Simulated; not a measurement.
Reactions of C3H7N (`C1CNC1`).

Gas-phase electronic energies from the program, PBE0-D4/def2-TZVP geometries. CBS: MP2 limit from def2 TZ/QZ plus the TZ coupled-cluster correction, frozen cores. This one scheme is used for every species, atoms too. Open shells (•) are unrestricted, without spin–orbit coupling. Spin–orbit coupling would lower the free atoms: a little for C. One conformer a species, not always the lowest.

Problem. Order these by ΔE at CCSD(T)/CBS, lowest first. (Best estimate.)
A. `C1CNC1` → `NC1CC1`
B. `C1CNC1` → `C/C=N/C`
C. `C1CNC1` → `C=CCN`
D. `C1CNC1` → 3 C• + 7 H• + N•

Solution. B (-0.59 eV), C (-0.36 eV), A (-0.22 eV), D (+44.04 eV).

Largest T1 diagnostic: 0.011, for `C/C=N/C`.

Wall-clock times of runs on species here: PBE0-D4/def2-TZVP vibrational analysis (4 runs), 46 s to 2.5 min each. They ran on 2 to 4 threads of Arm Neoverse V1 or Arm Neoverse V2 (where recorded). Some shared hosts; development build.
